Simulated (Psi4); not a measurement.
# UB3LYP/def2-TZVPPD (sweep point 5) run of C2HO (ethynyloxy radical)

Aim: the vertical electron affinity of C2HO (ethynyloxy radical) at UB3LYP/def2-TZVPPD (sweep point 5), from 2 runs. 

The calculation is run with Psi4 1.11.

### 1 The structure to begin with

C2HO has 4 atoms, charge 0, and is taken as a doublet. SMILES: `C#C[O]`. Geometry: relaxed at PBE0-D4/def2-TZVP.

Bond lengths: C1–C2 1.288 Å, C2–O3 1.167 Å, C1–H4 1.072 Å. Angles: C1–C2–O3 170.9°, C2–C1–H4 137.7°.

### 2 A single-point energy at UB3LYP/def2-TZVPPD (sweep point 5)

Input file calc.inp:

```
memory 1600 MB

molecule molecule1 {
  0 2
  C     -0.562500     0.217400    -0.417800
  C      0.342300    -0.396600     0.262400
  O      1.068800    -1.106500     0.836800
  H     -0.793100     1.225500    -0.701600
  symmetry c1
}

set basis def2-TZVPPD
set reference uks
set puream true
set scf_type pk
set dft_radial_points 99
set dft_spherical_points 590
set maxiter 150

energy_value = energy('b3lyp')
```

The run is started by

```
$ psi4 -n 1 calc.inp calc.out
```

calc.out:

```text
[...]
  Running in c1 symmetry.
[...]
  Nuclear repulsion =   52.604309608544852
[...]
  Multiplicity = 2
[...]
  Nalpha       = 11
  Nbeta        = 10
[...]
    Number of basis functions: 131
[...]
   @UKS iter   1:  -151.84705544556533   -4.26183e-01   4.34522e-03 DIIS/ADIIS
[...]
   @UKS iter   9:  -151.99325134493319   -3.23600e-07   9.34358e-07 DIIS
[...]
   @S^2 Observed:                7.576301482E-01
[...]
    Orbital Energies [Eh]
    ---------------------
    Alpha Occupied:
       1A    -19.212757     2A    -10.301218     3A    -10.228838
       4A     -1.138774     5A     -0.801409     6A     -0.562115
       7A     -0.521984     8A     -0.489593     9A     -0.466333
      10A     -0.302138    11A     -0.282860
    Alpha Virtual:
      12A     -0.010239    13A      0.002388    14A      0.022022
      15A      0.037965    16A      0.065221    17A      0.066295
      18A      0.082151    19A      0.123132    20A      0.135747
      21A      0.149691    22A      0.165708    23A      0.173095
      24A      0.183367    25A      0.231280    26A      0.240962
[...]
  @UKS Final Energy:  -151.99325134493319
   => Energetics <=
    Nuclear Repulsion Energy =             52.6043096085448525
    One-Electron Energy =                -309.5539312677066164
    Two-Electron Energy =                 120.9017879822737598
    DFT Exchange-Correlation Energy =     -15.9454176680451685
    Empirical Dispersion Energy =           0.0000000000000000
    VV10 Nonlocal Energy =                  0.0000000000000000
    Total Energy =                       -151.9932513449331850
[...]
 Multipole Moments:
 ------------------------------------------------------------------------------------
     Multipole            Electronic (a.u.)      Nuclear  (a.u.)        Total (a.u.)
 ------------------------------------------------------------------------------------
 L = 1.  Multiply by 2.5417464519 to convert [e a0] to [Debye]
 Dipole X            :          0.9274507           -1.0521430           -0.1246924
 Dipole Y            :         -0.9455875            1.5713089            0.6257214
 Dipole Z            :          0.7382245           -0.9021909           -0.1639664
 Magnitude           :                                                    0.6587567
[...]
```

Wall time 20 s (1 thread of Intel Xeon Platinum 8488C (Sapphire Rapids), shared host); peak memory 0.89 GiB.

### 3 The singlet anion at the same level

Input file job.in:

```
memory 1600 mb

molecule {
  -1 1
  C     -0.562500     0.217400    -0.417800
  C      0.342300    -0.396600     0.262400
  O      1.068800    -1.106500     0.836800
  H     -0.793100     1.225500    -0.701600
  symmetry c1
}

set {
  basis                def2-TZVPPD
  reference            rks
  puream               true
  scf_type             pk
  dft_radial_points    99
  dft_spherical_points 590
}

e = energy('b3lyp')
print_variables()
```

The run is started by

```
$ psi4 -n 1 job.in job.out
```

job.out:

```text
[...]
  Running in c1 symmetry.
[...]
  Nuclear repulsion =   52.604309608544852
[...]
  Multiplicity = 1
[...]
  Nalpha       = 11
  Nbeta        = 11
[...]
    Number of basis functions: 131
[...]
   @RKS iter   1:  -151.69111890611092   -2.70247e-01   6.65702e-03 ADIIS/DIIS
[...]
   @RKS iter  10:  -152.06990210613600   -1.10903e-08   2.49695e-07 DIIS
[...]
    Orbital Energies [Eh]
    ---------------------
    Doubly Occupied:
       1A    -18.906354     2A    -10.005287     3A     -9.905547
       4A     -0.847600     5A     -0.481489     6A     -0.278922
       7A     -0.237477     8A     -0.191872     9A     -0.188005
      10A      0.005984    11A      0.017949
[...]
  @RKS Final Energy:  -152.06990210613600
   => Energetics <=
    Nuclear Repulsion Energy =             52.6043096085448525
    One-Electron Energy =                -315.6815530794153801
    Two-Electron Energy =                 127.1807839940786806
    DFT Exchange-Correlation Energy =     -16.1734426293441373
    Empirical Dispersion Energy =           0.0000000000000000
    VV10 Nonlocal Energy =                  0.0000000000000000
    Total Energy =                       -152.0699021061359986
[...]
 Multipole Moments:
 ------------------------------------------------------------------------------------
     Multipole            Electronic (a.u.)      Nuclear  (a.u.)        Total (a.u.)
 ------------------------------------------------------------------------------------
 L = 1.  Multiply by 2.5417464519 to convert [e a0] to [Debye]
 Dipole X            :          1.6763488           -1.0521430            0.6242058
 Dipole Y            :         -1.5595267            1.5713089            0.0117821
 Dipole Z            :          1.3150254           -0.9021909            0.4128345
 Magnitude           :                                                    0.7484678
[...]
```

It took 14 s on 1 thread of Intel Xeon Platinum 8488C (Sapphire Rapids), shared host; peak memory 0.89 GiB.

### 4 Summary of results

Level: UB3LYP/def2-TZVPPD (sweep point 5).

| quantity | value |
| --- | --- |
| doublet C2HO: total energy | -151.99325 Eh |
| doublet C2HO: dipole moment | 1.67 D |
| doublet C2HO: HOMO energy (highest over α and β) | -7.33 eV |
| doublet C2HO: LUMO energy (lowest over α and β) | -4.74 eV |
| doublet C2HO: ⟨S²⟩ | 0.758 |
| singlet anion: total energy | -152.06990 Eh |
| singlet anion: HOMO energy | 0.49 eV |
| singlet anion: LUMO energy | 4.29 eV |
| singlet anion: HOMO–LUMO gap (to an unbound level, set by the basis) | 3.80 eV |
| vertical electron affinity (to the singlet anion) | 2.086 eV |

In words: At fixed nuclei the extra electron is bound by 2.09 eV (48 kcal/mol). The HOMO (singlet anion) lies at positive energy, 0.49 eV; only total energies tell whether the electron is bound.
